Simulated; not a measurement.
## Nudged elastic band run: BClH$_{4}$O

Input:

```yaml
crystal:
  periodic: [false, false, false]
  atoms:
    - { symbol: B, position_ang: [-0.037137, -0.728303, -0.00303] }
    - { symbol: O, position_ang: [0.030922, -0.427949, 1.307501] }
    - { symbol: H, position_ang: [-0.833515, -0.198437, 1.686826] }
    - { symbol: H, position_ang: [0.953642, -1.028667, -0.588854] }
    - { symbol: Cl, position_ang: [-1.586766, -0.686151, -0.873025] }
    - { symbol: H, position_ang: [-0.329599, 3.003932, 1.288955] }
    - { symbol: H, position_ang: [-0.025446, 2.326875, 1.302229] }
basis:
  gaussian: { orbitals: "6-31G*" }
hamiltonian:
  xc: r2scan
  dispersion: d4
neb:
  order_check: false
  images: 7
  f_tol: 0.03
  max_iterations: 60
  final_atoms:
    - { symbol: B, position_ang: [0.05181765, 0.39468115, -0.04555696] }
    - { symbol: O, position_ang: [-0.11939149, 0.36286033, 1.62381171] }
    - { symbol: H, position_ang: [-0.47950644, -0.51776221, 1.84382587] }
    - { symbol: H, position_ang: [0.85060938, -0.47671069, -0.24078662] }
    - { symbol: Cl, position_ang: [-1.65102055, -0.02918649, -0.64471503] }
    - { symbol: H, position_ang: [0.35451094, 1.53533263, -0.25302464] }
    - { symbol: H, position_ang: [-0.83491849, 0.99208529, 1.83704769] }
  initial_path:
    images:
      - { positions_ang: [[-0.037137, -0.728303, -0.00303], [0.030922, -0.427949, 1.307501], [-0.833515, -0.198437, 1.686826], [0.953642, -1.028667, -0.588854], [-1.586766, -0.686151, -0.873025], [-0.329599, 3.003932, 1.288955], [-0.025446, 2.326875, 1.302229]] }
      - { positions_ang: [[-0.0327061, -0.56750516, 0.00932688], [0.02304089, -0.28431615, 1.42837047], [-0.85437581, -0.16144589, 1.8068968], [0.96619312, -0.82292023, -0.578861], [-1.59976866, -0.54999192, -0.87148632], [-0.28336534, 2.596121, 1.04873949], [-0.04691711, 2.05135836, 1.27761568]] }
      - { positions_ang: [[-0.0282752, -0.40670733, 0.02168377], [0.01515978, -0.1406833, 1.54923993], [-0.87523661, -0.12445478, 1.92696761], [0.97874425, -0.61717347, -0.568868], [-1.61277131, -0.41383284, -0.86994764], [-0.23713168, 2.18830999, 0.80852398], [-0.06838822, 1.77584171, 1.25300235]] }
      - { positions_ang: [[-0.0238443, -0.24590949, 0.03404065], [0.00727867, 0.00294955, 1.6701094], [-0.89609742, -0.08746366, 2.04703841], [0.99129537, -0.4114267, -0.558875], [-1.62577397, -0.27767376, -0.86840896], [-0.19089802, 1.78049899, 0.56830847], [-0.08985932, 1.50032507, 1.22838903]] }
      - { positions_ang: [[-0.0194134, -0.08511165, 0.04639753], [-0.00060244, 0.14658241, 1.79097886], [-0.91695823, -0.05047255, 2.16710922], [1.0038465, -0.20567993, -0.548882], [-1.63877663, -0.14151468, -0.86687028], [-0.14466437, 1.37268798, 0.32809296], [-0.11133043, 1.22480842, 1.20377571]] }
      - { positions_ang: [[-0.00160564, 0.03483655, 0.02340891], [-0.0302997, 0.20065189, 1.74918707], [-0.80759528, -0.16729497, 2.08628838], [0.96553722, -0.27343762, -0.47185815], [-1.64183761, -0.11343263, -0.81133147], [-0.01987054, 1.41334914, 0.18281356], [-0.29222744, 1.16662764, 1.3620937]] }
      - { positions_ang: [[0.01620212, 0.15478475, 0.00042028], [-0.05999697, 0.25472137, 1.70739528], [-0.69823233, -0.28411738, 2.00546754], [0.92722794, -0.34119531, -0.39483431], [-1.64489859, -0.08535058, -0.75579265], [0.10492329, 1.4540103, 0.03753416], [-0.47312446, 1.10844685, 1.5204117]] }
      - { positions_ang: [[0.03400989, 0.27473295, -0.02256834], [-0.08969423, 0.30879085, 1.6656035], [-0.58886939, -0.4009398, 1.9246467], [0.88891866, -0.408953, -0.31781047], [-1.64795957, -0.05726854, -0.70025384], [0.22971711, 1.49467147, -0.10774524], [-0.65402147, 1.05026607, 1.67872969]] }
      - { positions_ang: [[0.05181765, 0.39468115, -0.04555696], [-0.11939149, 0.36286033, 1.62381171], [-0.47950644, -0.51776221, 1.84382587], [0.85060938, -0.47671069, -0.24078662], [-1.65102055, -0.02918649, -0.64471503], [0.35451094, 1.53533263, -0.25302464], [-0.83491849, 0.99208529, 1.83704769]] }
```

Run as:

```bash
$ dft run input.yaml --threads 1 --pin off --max-ram 2048MiB --backend cpu --events-out ev --progress --plain --runs-dir out
```

Output, in part (warnings, iteration lines, the closing report on the highest movable image, with atoms numbered from 0):

```
NEB end point (image 0): max|allowed force component| = 2.158e-2 eV/Å (the criterion of neb.relax_end_points is 1.000e-2)
NEB end point (image 8): max|allowed force component| = 2.411e-3 eV/Å (the criterion of neb.relax_end_points is 1.000e-2)
NEB iter   1: max|band force component| = 5.160e0 eV/Å  barrier→ = 3.4328 eV  barrier← = 2.6243 eV  Δτ_max = 0.2000 Å  (229 SCF iters)
NEB iter   2: max|band force component| = 3.022e0 eV/Å  barrier→ = 2.3265 eV  barrier← = 1.5180 eV  Δτ_max = 0.2000 Å  (235 SCF iters)
NEB iter   3: max|band force component| = 9.606e0 eV/Å  barrier→ = 2.0186 eV  barrier← = 1.2101 eV  Δτ_max = 0.1022 Å  (206 SCF iters)
NEB iter   4: max|band force component| = 2.577e0 eV/Å  barrier→ = 1.7936 eV  barrier← = 0.9851 eV  Δτ_max = 0.1783 Å  (204 SCF iters)
NEB iter   5: max|band force component| = 2.203e0 eV/Å  barrier→ = 2.1738 eV  barrier← = 1.3653 eV  Δτ_max = 0.0814 Å  (203 SCF iters)
NEB iter   6: max|band force component| = 1.396e0 eV/Å  barrier→ = 2.0925 eV  barrier← = 1.2840 eV  Δτ_max = 0.0816 Å  (198 SCF iters)
NEB iter   7: max|band force component| = 6.793e-1 eV/Å  barrier→ = 1.9927 eV  barrier← = 1.1842 eV  Δτ_max = 0.0578 Å  (194 SCF iters)
NEB iter   8: max|band force component| = 5.717e-1 eV/Å  barrier→ = 1.9375 eV  barrier← = 1.1290 eV  CI = image 5  Δτ_max = 0.0560 Å  (201 SCF iters)
NEB iter   9: max|band force component| = 2.273e-1 eV/Å  barrier→ = 1.9637 eV  barrier← = 1.1552 eV  CI = image 5  Δτ_max = 0.0111 Å  (194 SCF iters)
NEB iter  10: max|band force component| = 9.623e-2 eV/Å  barrier→ = 1.9609 eV  barrier← = 1.1524 eV  CI = image 5  Δτ_max = 0.0112 Å  (176 SCF iters)
NEB iter  11: max|band force component| = 3.636e-2 eV/Å  barrier→ = 1.9597 eV  barrier← = 1.1512 eV  CI = image 5  Δτ_max = 0.0297 Å  (179 SCF iters)
NEB iter  12: max|band force component| = 1.042e-1 eV/Å  barrier→ = 1.9596 eV  barrier← = 1.1511 eV  CI = image 5  Δτ_max = 0.0149 Å  (180 SCF iters)
NEB iter  13: max|band force component| = 6.397e-2 eV/Å  barrier→ = 1.9595 eV  barrier← = 1.1510 eV  CI = image 5  Δτ_max = 0.0105 Å  (176 SCF iters)
NEB iter  14: max|band force component| = 1.306e-2 eV/Å  barrier→ = 1.9595 eV  barrier← = 1.1510 eV  CI = image 5  Δτ_max = 0.0000 Å  (350 SCF iters)
Total energy: -15307.82814676 eV, -562.5523083747 hartree
Atom 0 at    -0.057578     0.182938     0.137745 Å, force    -0.000840    -0.003803    -0.001048 eV/Å
Atom 1 at    -0.066730    -0.004224     1.689379 Å, force    -0.005467     0.003859    -0.002645 eV/Å
Atom 2 at    -0.991104    -0.140217     1.967345 Å, force     0.003386    -0.001040     0.001738 eV/Å
Atom 3 at     0.956764    -0.190600    -0.362334 Å, force     0.000445    -0.000851    -0.001614 eV/Å
Atom 4 at    -1.621695    -0.270917    -0.640970 Å, force     0.001624     0.000102     0.000130 eV/Å
Atom 5 at    -0.000721     1.525614     0.182542 Å, force     0.000465     0.002102     0.000871 eV/Å
Atom 6 at    -0.046835     1.158708     1.146894 Å, force     0.000388    -0.000369     0.002567 eV/Å
Dipole moment:    -0.058933     0.270144     0.400814 e Å
```

The forces met the threshold. Neighbouring images differ by up to 1.3 eV, so the band resolves the path poorly. A vibrational analysis at the climbing image gives one clearly imaginary mode, 1355i cm⁻¹: a first-order saddle point. The orbitals stay closed-shell, which can raise the energy where a bond breaks towards radicals; this wasn't checked here.

Final band (atoms are numbered from 1 in the order of the input):

```json
{"image": "0", "path coordinate (Å)": "0.00", "energy (kJ/mol)": "0.0", "H6–H7 (Å)": "0.74", "B1–H6 (Å)": "3.96", "O2–H7 (Å)": "2.76"}
{"image": "1", "path coordinate (Å)": "0.66", "energy (kJ/mol)": "0.3", "H6–H7 (Å)": "0.74", "B1–H6 (Å)": "3.63", "O2–H7 (Å)": "2.83"}
{"image": "2", "path coordinate (Å)": "1.32", "energy (kJ/mol)": "1.2", "H6–H7 (Å)": "0.74", "B1–H6 (Å)": "3.13", "O2–H7 (Å)": "2.87"}
{"image": "3", "path coordinate (Å)": "1.99", "energy (kJ/mol)": "10.6", "H6–H7 (Å)": "0.74", "B1–H6 (Å)": "2.53", "O2–H7 (Å)": "2.43"}
{"image": "4", "path coordinate (Å)": "2.65", "energy (kJ/mol)": "65.1", "H6–H7 (Å)": "0.75", "B1–H6 (Å)": "1.92", "O2–H7 (Å)": "1.91"}
{"image": "5", "path coordinate (Å)": "3.31", "energy (kJ/mol)": "189.1", "H6–H7 (Å)": "1.03", "B1–H6 (Å)": "1.34", "O2–H7 (Å)": "1.28"}
{"image": "6", "path coordinate (Å)": "3.94", "energy (kJ/mol)": "104.5", "H6–H7 (Å)": "1.75", "B1–H6 (Å)": "1.22", "O2–H7 (Å)": "0.98"}
{"image": "7", "path coordinate (Å)": "4.57", "energy (kJ/mol)": "81.1", "H6–H7 (Å)": "2.27", "B1–H6 (Å)": "1.20", "O2–H7 (Å)": "0.97"}
{"image": "8", "path coordinate (Å)": "5.19", "energy (kJ/mol)": "78.0", "H6–H7 (Å)": "2.47", "B1–H6 (Å)": "1.20", "O2–H7 (Å)": "0.98"}
```

Run time: 4.5 min on 1 thread of Arm Neoverse V1, on a shared host, peak memory 0.11 GiB.
